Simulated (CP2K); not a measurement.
# CH5FSi (SMILES C[SiH2]F): HF/STO-3G

Aim: the vertical electron affinity of CH5FSi at HF/STO-3G, from 2 runs. 

The results are computed with CP2K 2026.2.

1 further run of the same task is left out (set aside as unsound or not needed).

## (1) The system as given

CH5FSi: 8 atoms, total charge 0, spin state singlet. SMILES: `C[SiH2]F`. Geometry: relaxed at PBE0-D4/def2-TZVP.

Bond lengths: C1–Si2 1.853 Å, Si2–F3 1.604 Å, C1–H4 1.092 Å, C1–H5 1.094 Å, C1–H6 1.092 Å, Si2–H7 1.485 Å, Si2–H8 1.485 Å. Some angles: C1–Si2–F3 109.4°, C1–Si2–H7 111.5°, C1–Si2–H8 111.5°, F3–Si2–H7 107.3°, F3–Si2–H8 107.3°, Si2–C1–H4 111.0°, Si2–C1–H5 110.1°, Si2–C1–H6 111.1°, H7–Si2–H8 109.7°, H4–C1–H5 108.1°.

## (2) The energy at HF/STO-3G

molecule.xyz

```xyz
8

C     -0.521400     0.700300    -0.437000
Si     0.448400    -0.642000     0.395200
F      1.946500    -0.649600    -0.178800
H     -0.562400     0.542500    -1.517100
H     -1.546700     0.713200    -0.056500
H     -0.077200     1.680300    -0.248400
H      0.538700    -0.420800     1.860700
H     -0.133700    -1.981200     0.126000
```

calc.inp

```
&FORCE_EVAL
   METHOD QUICKSTEP
   &DFT
      BASIS_SET_FILE_NAME ./sto_3g.basis
      POTENTIAL_FILE_NAME POTENTIAL
      # Quickstep
      &QS
         METHOD GAPW
         EPS_DEFAULT 1.0E-10
      &END
      # real-space grids
      &MGRID
         CUTOFF 280
         REL_CUTOFF 50
         NGRIDS 4
      &END
      # isolated system
      &POISSON
         PERIODIC NONE
         POISSON_SOLVER WAVELET
      &END
      &SCF
         SCF_GUESS ATOMIC
         EPS_SCF 1.0E-07
         MAX_SCF 100
         ADDED_MOS 5
         &DIAGONALIZATION
            ALGORITHM STANDARD
         &END
         &MIXING
            METHOD DIRECT_P_MIXING
            ALPHA 0.4
         &END
      &END
      &XC
         &XC_FUNCTIONAL NONE
         &END
         &HF
            FRACTION 1
            &SCREENING
               EPS_SCHWARZ 1.0E-10
            &END
            &MEMORY
               MAX_MEMORY 1050
            &END
         &END
      &END
      # extra output
      &PRINT
         &MOMENTS
            PERIODIC F
            REFERENCE COM
            MAX_MOMENT 1
         &END
         &MO ON
            ENERGIES T
            OCCUPATION_NUMBERS T
            NDIGITS 6
            &EACH
               QS_SCF 0
            &END
            ADD_LAST NUMERIC
         &END
         &LOWDIN ON
         &END
         &HIRSHFELD OFF
         &END
      &END
   &END
   &SUBSYS
      &CELL
         ABC 13.7 13.7 13.7
         PERIODIC NONE
      &END
      &TOPOLOGY
         COORD_FILE_NAME molecule.xyz
         COORD_FILE_FORMAT XYZ
         &CENTER_COORDINATES
         &END
      &END
      &KIND C
         BASIS_SET STO-3G
         POTENTIAL ALL
         LEBEDEV_GRID 194
         RADIAL_GRID 100
      &END
      &KIND Si
         BASIS_SET STO-3G
         POTENTIAL ALL
         LEBEDEV_GRID 194
         RADIAL_GRID 100
      &END
      &KIND F
         BASIS_SET STO-3G
         POTENTIAL ALL
         LEBEDEV_GRID 194
         RADIAL_GRID 100
      &END
      &KIND H
         BASIS_SET STO-3G
         POTENTIAL ALL
         LEBEDEV_GRID 194
         RADIAL_GRID 100
      &END
   &END
&END

&GLOBAL
   PROJECT calc
   RUN_TYPE ENERGY
   PRINT_LEVEL MEDIUM
&END
```

Run with:

```console
OMP_NUM_THREADS=1 cp2k.psmp calc.inp > calc.out
```

The log of the run:

```text
CP2K| version string:                                       CP2K version 2026.2
[...]
 GLOBAL| Method name                                                        CP2K
[...]
 GLOBAL| Run type                                                         ENERGY
[...]
 DFT| Spin restricted Kohn-Sham (RKS) calculation                            RKS
 DFT| Multiplicity                                                             1
[...]
 DFT| Charge                                                                   0
[...]
 QS| Method:                                                                GAPW
[...]
 QS| Density cutoff [a.u.]:                                                140.0
[...]
 QS| Relative density cutoff [a.u.]:                                        25.0
[...]
                             - Atoms:                                          8
[...]
                             - Spherical basis functions:                     24
[...]
 Number of electrons:                                                         34
[...]
     1 P_Mix/Diag. 0.40E+00    2.5     1.23105101      -422.9958935153 -4.23E+02
[...]
    15 DIIS/Diag.  0.12E-06    1.4     0.00000005      -423.9856207888  1.71E-13
  *** SCF run converged in    15 steps ***
[...]
  Overlap energy of the core charge distribution:               0.00000255175062
  Self energy of the core charge distribution:               -266.38891334292390
  Core Hamiltonian energy:                                   -164.73312382041095
  Hartree energy:                                              61.67077048722730
  Exchange-correlation energy:                                  0.00000000000000
  Hartree-Fock Exchange energy:                               -37.82134506478707
[...]
                     Mulliken Population Analysis
 #  Atom  Element  Kind  Atomic population                           Net charge
       1     C        1          6.382283                             -0.382283
       2     Si       2         13.102684                              0.897316
       3     F        3          9.339185                             -0.339185
       4     H        4          0.943291                              0.056709
       5     H        4          0.945380                              0.054620
       6     H        4          0.943313                              0.056687
       7     H        4          1.171915                             -0.171915
       8     H        4          1.171949                             -0.171949
 # Total charge                             34.000000                  0.000000
[...]
  Dipole moment [Debye]
    X= -0.1097908E+01 Y=  0.1642938E+00 Z=  0.2785108E+00  Total=      1.1445359
 ENERGY| Total FORCE_EVAL ( QS ) energy [hartree]           -423.985620788773929
[...]
```

Run time: 24 s. Hardware: 1 thread of Arm Neoverse V1, shared host; peak memory 0.99 GiB.

## (3) The doublet anion

calc.inp

```
&global
  project calc
  run_type ENERGY
  print_level MEDIUM
&end

&force_eval
  method QUICKSTEP
  &dft
    basis_set_file_name ./sto_3g.basis
    potential_file_name POTENTIAL
    charge -1
    multiplicity 2
    spin_polarized T
    &qs
      method GAPW
      eps_default 1.0E-10
    &end
    &mgrid
      cutoff 280
      rel_cutoff 50
      ngrids 4
    &end
    # isolated system
    &poisson
      periodic NONE
      poisson_solver WAVELET
    &end
    # self-consistent field
    &scf
      scf_guess ATOMIC
      eps_scf 1.0E-06
      max_scf 30
      &ot
        minimizer DIIS
        preconditioner FULL_ALL
      &end
      &outer_scf
        eps_scf 1.0E-06
        max_scf 8
      &end
    &end
    # exchange and correlation
    &xc
      &xc_functional NONE
      &end
      # exact exchange
      &hf
        fraction 1
        &screening
          eps_schwarz 1.0E-10
        &end
        &memory
          max_memory 1050
        &end
      &end
    &end
    &print
      &moments
        periodic F
        reference COM
        max_moment 1
      &end
      &mo_cubes
        nlumo 5
        nhomo -1
        write_cube F
      &end
      &lowdin ON
      &end
      &hirshfeld OFF
      &end
    &end
  &end
  # atoms, cell and kinds
  &subsys
    &cell
      abc 13.7 13.7 13.7
      periodic NONE
    &end
    &coord
      SCALED T
      C    0.44735036   0.56209854   0.45556204
      Si   0.51813869   0.46412044   0.51630657
      F    0.62748905   0.46356569   0.47440876
      H    0.44435766   0.55058029   0.37672263
      H    0.37251095   0.56304015   0.48333577
      H    0.47977372   0.63363139   0.46932847
      H    0.52472993   0.48026642   0.62327737
      H    0.47564964   0.36636861   0.49665693
    &end
    &kind C
      basis_set STO-3G
      potential ALL
      lebedev_grid 194
      radial_grid 100
    &end
    &kind Si
      basis_set STO-3G
      potential ALL
      lebedev_grid 194
      radial_grid 100
    &end
    &kind F
      basis_set STO-3G
      potential ALL
      lebedev_grid 194
      radial_grid 100
    &end
    &kind H
      basis_set STO-3G
      potential ALL
      lebedev_grid 194
      radial_grid 100
    &end
  &end
&end
```

Run with:

```console
OMP_NUM_THREADS=1 cp2k.psmp -i calc.inp > calc.out 2>&1
```

The log of the run, shortened:

```text
CP2K| version string:                                       CP2K version 2026.2
[...]
 GLOBAL| Method name                                                        CP2K
[...]
 GLOBAL| Run type                                                         ENERGY
[...]
 DFT| Spin unrestricted (spin-polarized) Kohn-Sham calculation               UKS
 DFT| Multiplicity                                                             2
[...]
 DFT| Charge                                                                  -1
[...]
 QS| Method:                                                                GAPW
[...]
 QS| Density cutoff [a.u.]:                                                140.0
[...]
 QS| Relative density cutoff [a.u.]:                                        25.0
[...]
                             - Atoms:                                          8
[...]
                             - Spherical basis functions:                     24
[...]
 Number of electrons:                                                         18
[...]
     1 OT DIIS     0.15E+00    2.7     0.26204857      -410.2738921141 -4.10E+02
[...]
    24 OT DIIS     0.15E+00    1.8     0.00000069      -423.5123099807 -4.58E-09
  *** SCF run converged in    24 steps ***
[...]
  Overlap energy of the core charge distribution:               0.00000255175171
  Self energy of the core charge distribution:               -266.38891334292390
  Core Hamiltonian energy:                                   -163.13742504029818
  Hartree energy:                                              60.86587171209280
  Exchange-correlation energy:                                  0.00000000000000
  Hartree-Fock Exchange energy:                               -38.36985694365306
[...]
                     Mulliken Population Analysis
 #  Atom  Element  Kind  Atomic population (alpha,beta) Net charge  Spin moment
       1     C        1         3.332374     3.028042    -0.360416     0.304333
       2     Si       2         6.825709     6.536915     0.637375     0.288794
       3     F        3         4.695734     4.728168    -0.423902    -0.032435
       4     H        4         0.516737     0.531224    -0.047961    -0.014487
[...]
  Dipole moment [Debye]
    X=  0.2171342E+01 Y=  0.7191805E+00 Z= -0.1493730E+01  Total=      2.7318817
[...]
 HOMO - LUMO gap [eV] :   23.055708
 ENERGY| Total FORCE_EVAL ( QS ) energy [hartree]           -423.512309980672569
[...]
```

It took 1.7 min on 1 thread of Arm Neoverse V1, shared host; peak memory 1.1 GiB.

## (4) Outcome

Level: HF/STO-3G.

| quantity | value |
| --- | --- |
| singlet CH5FSi: total energy | -423.98562 Eh |
| singlet CH5FSi: dipole moment | 1.14 D |
| singlet CH5FSi: HOMO energy | -10.07 eV |
| singlet CH5FSi: LUMO energy | 13.58 eV |
| singlet CH5FSi: HOMO–LUMO gap | 23.65 eV |
| doublet anion: total energy | -423.51231 Eh |
| doublet anion: HOMO energy (highest over α and β) | 12.17 eV |
| doublet anion: LUMO energy (lowest over α and β) | 21.73 eV |
| doublet anion: ⟨S²⟩ | 0.777 |
| vertical electron affinity (to the doublet anion) | -12.879 eV |

In words: The anion lies 12.88 eV (1243 kJ/mol) above the neutral: the electron isn't bound at this level, and such a value depends on the basis. Without diffuse functions anions come out too high. Hartree–Fock misses the correlation that binds many anions. In a minimal basis such a difference can be off by several eV, whatever the method. The HOMO (doublet anion) lies at positive energy, 12.17 eV: the electron is unbound at this level or held by a compact basis; values depend on the basis.
